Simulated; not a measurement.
For HfO₂ (P2₁/c, No. 14), PBEsol (PAW) gives:

```
Item                            Value
---------------------  --------------
volume per atom         11.42 Å³/atom
enthalpy of formation  -3.565 eV/atom
```

### Question
What does r²SCAN+rVV10 (PAW) give for the same quantities?

### Answer

- equilibrium volume per atom: 11.42 Å³/atom (stays essentially unchanged)
- formation enthalpy: -3.864 eV/atom (moves by -0.299 eV/atom)

Changes are worked out from the printed values.

Unless a cell is named, each level is at its own relaxed cell (PBEsol 11.42, r²SCAN+rVV10 11.42 Å³/atom).

Levels without +SOC leave out spin–orbit coupling, which shifts energies and cells of such heavy elements.

Caveats: the relaxations kept the P2₁/c symmetry, that of the monoclinic phase, which is HfO₂'s stable form at ambient conditions. The program's density-functional and Hartree–Fock values are scalar-relativistic unless marked +SOC, with PAW data made under PBE.
